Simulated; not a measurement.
## Nudged elastic band run: BFH5P

Input:

```yaml
crystal:
  periodic: [false, false, false]
  atoms:
    - { symbol: B, position_ang: [0.009239, 0.379751, -0.054726] }
    - { symbol: H, position_ang: [-0.223956, 0.783976, 1.058698] }
    - { symbol: H, position_ang: [1.117502, 0.263061, -0.517902] }
    - { symbol: F, position_ang: [-1.018075, 0.078844, -0.830202] }
    - { symbol: P, position_ang: [0.230008, -3.015561, 1.110395] }
    - { symbol: H, position_ang: [-0.726874, -2.602256, 0.133351] }
    - { symbol: H, position_ang: [1.334408, -2.477603, 0.379627] }
    - { symbol: H, position_ang: [0.062148, -1.83261, 1.898058] }
basis:
  gaussian: { orbitals: def2-SVP }
hamiltonian:
  xc: b3lyp
  dispersion: d4
neb:
  order_check: false
  images: 7
  f_tol: 0.05
  max_iterations: 60
  final_atoms:
    - { symbol: B, position_ang: [0.27329729, -0.74246042, -0.30091501] }
    - { symbol: H, position_ang: [-0.68145152, 0.79896655, 2.20049105] }
    - { symbol: H, position_ang: [1.27773115, -0.07794399, -0.41079574] }
    - { symbol: F, position_ang: [-0.88570179, -0.15870113, -0.57260315] }
    - { symbol: P, position_ang: [0.32097681, -2.53009616, 0.39491875] }
    - { symbol: H, position_ang: [-0.70626164, -3.10242752, -0.40916966] }
    - { symbol: H, position_ang: [1.43018708, -2.97849695, -0.37686016] }
    - { symbol: H, position_ang: [-0.24437738, 0.3687616, 2.65223292] }
  initial_path:
    images:
      - { positions_ang: [[0.009239, 0.379751, -0.054726], [-0.223956, 0.783976, 1.058698], [1.117502, 0.263061, -0.517902], [-1.018075, 0.078844, -0.830202], [0.230008, -3.015561, 1.110395], [-0.726874, -2.602256, 0.133351], [1.334408, -2.477603, 0.379627], [0.062148, -1.83261, 1.898058]] }
      - { positions_ang: [[0.00998794, 0.2856036, -0.03964463], [-0.16722294, 0.58653766, 1.18040993], [1.09968857, 0.19653238, -0.53423665], [-1.04526292, 0.06356231, -0.78794835], [0.19271964, -2.78587652, 1.00548295], [-0.71762383, -2.67832607, 0.05378392], [1.35737181, -2.49596211, 0.45794503], [0.05474173, -1.59446925, 1.84150679]] }
      - { positions_ang: [[0.01073689, 0.1914562, -0.02456325], [-0.11048989, 0.38909931, 1.30212186], [1.08187515, 0.13000377, -0.5505713], [-1.07245084, 0.04828062, -0.7456947], [0.15543128, -2.55619205, 0.90057091], [-0.70837366, -2.75439614, -0.02578315], [1.38033562, -2.51432122, 0.53626305], [0.04733545, -1.35632849, 1.78495558]] }
      - { positions_ang: [[0.01148583, 0.0973088, -0.00948188], [-0.05375683, 0.19166097, 1.42383379], [1.06406172, 0.06347515, -0.56690595], [-1.09963876, 0.03299893, -0.70344104], [0.11814292, -2.32650757, 0.79565886], [-0.69912349, -2.83046621, -0.10535023], [1.40329943, -2.53268033, 0.61458108], [0.03992918, -1.11818774, 1.72840437]] }
      - { positions_ang: [[0.01223478, 0.0031614, 0.0055995], [0.00297622, -0.00577737, 1.54554572], [1.0462483, -0.00305347, -0.5832406], [-1.12682667, 0.01771724, -0.66118739], [0.08085457, -2.09682309, 0.69074682], [-0.68987332, -2.90653628, -0.18491731], [1.42626323, -2.55103945, 0.6928991], [0.0325229, -0.88004698, 1.67185316]] }
      - { positions_ang: [[0.0775004, -0.18324405, -0.07102913], [-0.16813071, 0.19540861, 1.70928205], [1.10411901, -0.0217761, -0.54012938], [-1.06654545, -0.02638735, -0.63904133], [0.14088513, -2.20514136, 0.6167898], [-0.6939704, -2.95550909, -0.2409804], [1.4272442, -2.65790382, 0.42545929], [-0.03670217, -0.56784484, 1.9169481]] }
      - { positions_ang: [[0.14276603, -0.36964951, -0.14765776], [-0.33923765, 0.39659459, 1.87301838], [1.16198972, -0.04049873, -0.49701817], [-1.00626423, -0.07049194, -0.61689527], [0.20091569, -2.31345963, 0.54283278], [-0.69806748, -3.0044819, -0.29704348], [1.42822516, -2.7647682, 0.15801947], [-0.10592724, -0.25564269, 2.16204304]] }
      - { positions_ang: [[0.20803166, -0.55605496, -0.22428639], [-0.51034458, 0.59778057, 2.03675472], [1.21986043, -0.05922136, -0.45390695], [-0.94598301, -0.11459653, -0.59474921], [0.26094625, -2.42177789, 0.46887577], [-0.70216456, -3.05345471, -0.35310657], [1.42920612, -2.87163258, -0.10942034], [-0.17515231, 0.05655946, 2.40713798]] }
      - { positions_ang: [[0.27329729, -0.74246042, -0.30091501], [-0.68145152, 0.79896655, 2.20049105], [1.27773115, -0.07794399, -0.41079574], [-0.88570179, -0.15870113, -0.57260315], [0.32097681, -2.53009616, 0.39491875], [-0.70626164, -3.10242752, -0.40916966], [1.43018708, -2.97849695, -0.37686016], [-0.24437738, 0.3687616, 2.65223292]] }
```

Command:

```bash
$ dft run input.yaml --threads 1 --pin off --max-ram 2048MiB --backend cpu --events-out ev --progress --plain --runs-dir out
```

Output, in part (warnings, iteration lines, the closing report on the highest movable image, with atoms numbered from 0):

```
NEB end point (image 0): max|allowed force component| = 2.375e-2 eV/Å (the criterion of neb.relax_end_points is 1.000e-2)
NEB end point (image 8): max|allowed force component| = 2.654e-2 eV/Å (the criterion of neb.relax_end_points is 1.000e-2)
NEB iter   1: max|band force component| = 6.166e0 eV/Å  barrier→ = 3.4003 eV  barrier← = 3.2854 eV  Δτ_max = 0.2000 Å  (216 SCF iters)
NEB iter   2: max|band force component| = 2.899e0 eV/Å  barrier→ = 2.2855 eV  barrier← = 2.1706 eV  Δτ_max = 0.2000 Å  (218 SCF iters)
NEB iter   3: max|band force component| = 2.146e0 eV/Å  barrier→ = 2.1300 eV  barrier← = 2.0150 eV  Δτ_max = 0.1944 Å  (200 SCF iters)
NEB iter   4: max|band force component| = 2.296e0 eV/Å  barrier→ = 1.4286 eV  barrier← = 1.3136 eV  Δτ_max = 0.1013 Å  (197 SCF iters)
NEB iter   5: max|band force component| = 1.560e0 eV/Å  barrier→ = 1.2107 eV  barrier← = 1.0957 eV  Δτ_max = 0.1017 Å  (192 SCF iters)
NEB iter   6: max|band force component| = 6.713e-1 eV/Å  barrier→ = 1.1449 eV  barrier← = 1.0299 eV  Δτ_max = 0.1111 Å  (195 SCF iters)
NEB iter   7: max|band force component| = 8.944e-1 eV/Å  barrier→ = 1.0668 eV  barrier← = 0.9519 eV  CI = image 4  Δτ_max = 0.1582 Å  (190 SCF iters)
NEB iter   8: max|band force component| = 1.259e0 eV/Å  barrier→ = 1.3126 eV  barrier← = 1.1977 eV  CI = image 4  Δτ_max = 0.0764 Å  (195 SCF iters)
NEB iter   9: max|band force component| = 6.325e-1 eV/Å  barrier→ = 1.2589 eV  barrier← = 1.1440 eV  CI = image 4  Δτ_max = 0.0516 Å  (186 SCF iters)
NEB iter  10: max|band force component| = 1.585e-1 eV/Å  barrier→ = 1.2424 eV  barrier← = 1.1274 eV  CI = image 4  Δτ_max = 0.1528 Å  (195 SCF iters)
NEB iter  11: max|band force component| = 6.809e-1 eV/Å  barrier→ = 1.2412 eV  barrier← = 1.1262 eV  CI = image 4  Δτ_max = 0.0760 Å  (183 SCF iters)
NEB iter  12: max|band force component| = 7.533e-2 eV/Å  barrier→ = 1.2407 eV  barrier← = 1.1257 eV  CI = image 4  Δτ_max = 0.1517 Å  (170 SCF iters)
NEB iter  13: max|band force component| = 1.897e-1 eV/Å  barrier→ = 1.2403 eV  barrier← = 1.1253 eV  CI = image 4  Δτ_max = 0.0698 Å  (165 SCF iters)
NEB iter  14: max|band force component| = 2.882e-2 eV/Å  barrier→ = 1.2399 eV  barrier← = 1.1250 eV  CI = image 4  Δτ_max = 0.0231 Å  (180 SCF iters)
NEB iter  15: max|band force component| = 6.877e-2 eV/Å  barrier→ = 1.2391 eV  barrier← = 1.1242 eV  CI = image 4  Δτ_max = 0.0590 Å  (28 SCF iters)
NEB iter  16: max|band force component| = 1.852e-1 eV/Å  barrier→ = 1.2380 eV  barrier← = 1.1231 eV  CI = image 4  Δτ_max = 0.0297 Å  (185 SCF iters)
NEB iter  17: max|band force component| = 3.350e-1 eV/Å  barrier→ = 1.2368 eV  barrier← = 1.1218 eV  CI = image 4  Δτ_max = 0.0148 Å  (194 SCF iters)
NEB iter  18: max|band force component| = 9.031e-2 eV/Å  barrier→ = 1.2360 eV  barrier← = 1.1211 eV  CI = image 4  Δτ_max = 0.0296 Å  (196 SCF iters)
NEB iter  19: max|band force component| = 2.132e-1 eV/Å  barrier→ = 1.2344 eV  barrier← = 1.1195 eV  CI = image 4  Δτ_max = 0.0148 Å  (192 SCF iters)
NEB iter  20: max|band force component| = 4.399e-2 eV/Å  barrier→ = 1.2336 eV  barrier← = 1.1186 eV  CI = image 4  Δτ_max = 0.0295 Å  (194 SCF iters)
NEB iter  21: max|band force component| = 9.879e-2 eV/Å  barrier→ = 1.2318 eV  barrier← = 1.1168 eV  CI = image 4  Δτ_max = 0.0593 Å  (28 SCF iters)
NEB iter  22: max|band force component| = 6.415e-2 eV/Å  barrier→ = 1.2285 eV  barrier← = 1.1135 eV  CI = image 4  Δτ_max = 0.0593 Å  (189 SCF iters)
NEB iter  23: max|band force component| = 6.500e-2 eV/Å  barrier→ = 1.2244 eV  barrier← = 1.1095 eV  CI = image 4  Δτ_max = 0.0593 Å  (189 SCF iters)
NEB iter  24: max|band force component| = 7.891e-2 eV/Å  barrier→ = 1.2194 eV  barrier← = 1.1044 eV  CI = image 4  Δτ_max = 0.0296 Å  (188 SCF iters)
NEB iter  25: max|band force component| = 7.533e-2 eV/Å  barrier→ = 1.2167 eV  barrier← = 1.1018 eV  CI = image 4  Δτ_max = 0.0296 Å  (193 SCF iters)
NEB iter  26: max|band force component| = 1.753e-1 eV/Å  barrier→ = 1.2140 eV  barrier← = 1.0990 eV  CI = image 4  Δτ_max = 0.0148 Å  (193 SCF iters)
NEB iter  27: max|band force component| = 8.396e-2 eV/Å  barrier→ = 1.2126 eV  barrier← = 1.0976 eV  CI = image 4  Δτ_max = 0.0148 Å  (190 SCF iters)
NEB iter  28: max|band force component| = 1.226e-1 eV/Å  barrier→ = 1.2112 eV  barrier← = 1.0962 eV  CI = image 4  Δτ_max = 0.0074 Å  (183 SCF iters)
NEB iter  29: max|band force component| = 5.622e-2 eV/Å  barrier→ = 1.2105 eV  barrier← = 1.0955 eV  CI = image 4  Δτ_max = 0.0148 Å  (155 SCF iters)
NEB iter  30: max|band force component| = 5.367e-2 eV/Å  barrier→ = 1.2090 eV  barrier← = 1.0941 eV  CI = image 4  Δτ_max = 0.0296 Å  (179 SCF iters)
NEB iter  31: max|band force component| = 5.073e-2 eV/Å  barrier→ = 1.2061 eV  barrier← = 1.0912 eV  CI = image 4  Δτ_max = 0.0591 Å  (182 SCF iters)
NEB iter  32: max|band force component| = 4.675e-2 eV/Å  barrier→ = 1.2003 eV  barrier← = 1.0853 eV  CI = image 4  Δτ_max = 0.0000 Å  (362 SCF iters)
Total energy: -12758.03534228 eV, -468.8491511218 hartree
Atom 0 at     0.111551    -0.293119     0.210006 Å, force     0.022036    -0.012351     0.014398 eV/Å
Atom 1 at    -0.272652     0.369313     1.280469 Å, force    -0.014950     0.006912    -0.016209 eV/Å
Atom 2 at     1.250320     0.066073     0.066175 Å, force     0.006970     0.001285     0.022162 eV/Å
Atom 3 at    -0.813524    -0.223200    -0.779290 Å, force     0.004075     0.001683     0.007732 eV/Å
Atom 4 at     0.390535    -2.362102     0.938730 Å, force     0.036458     0.023145     0.004821 eV/Å
Atom 5 at    -0.820611    -2.769659     0.306537 Å, force    -0.015886    -0.005230     0.018013 eV/Å
Atom 6 at     1.178860    -2.503555    -0.237041 Å, force    -0.020251    -0.003405    -0.025035 eV/Å
Atom 7 at    -0.240079    -0.706147     1.391714 Å, force    -0.018451    -0.012039    -0.025881 eV/Å
Dipole moment:     0.029278    -0.076352     0.232430 e Å
```

It converged. The band force fell under the threshold earlier too, but the program's further tests of the path sent the band on. A vibrational analysis at the climbing image gives one clearly imaginary mode, 958i cm⁻¹: a first-order saddle point. The orbitals stay closed-shell, which can raise the energy where a bond breaks towards radicals; this wasn't checked here.

Final band (atoms are numbered from 1 in the order of the input):

| image | path coordinate (Å) | energy (kcal/mol) | B1–H2 (Å) | P5–H8 (Å) | B1–P5 (Å) |
| --- | --- | --- | --- | --- | --- |
| 0 | 0.00 | 0.0 | 1.21 | 1.43 | 3.60 |
| 1 | 0.59 | 0.1 | 1.21 | 1.43 | 3.51 |
| 2 | 1.19 | 1.4 | 1.21 | 1.44 | 3.16 |
| 3 | 1.78 | 10.1 | 1.22 | 1.50 | 2.65 |
| 4 | 2.38 | 27.7 | 1.32 | 1.83 | 2.21 |
| 5 | 3.02 | 14.0 | 1.78 | 2.32 | 1.97 |
| 6 | 3.67 | 6.2 | 2.32 | 2.74 | 1.94 |
| 7 | 4.31 | 3.3 | 2.75 | 3.13 | 1.92 |
| 8 | 4.95 | 2.7 | 3.09 | 3.72 | 1.92 |

Time of the run: 7 min on 1 thread of Arm Neoverse V1 (shared host), peak memory 0.13 GiB.
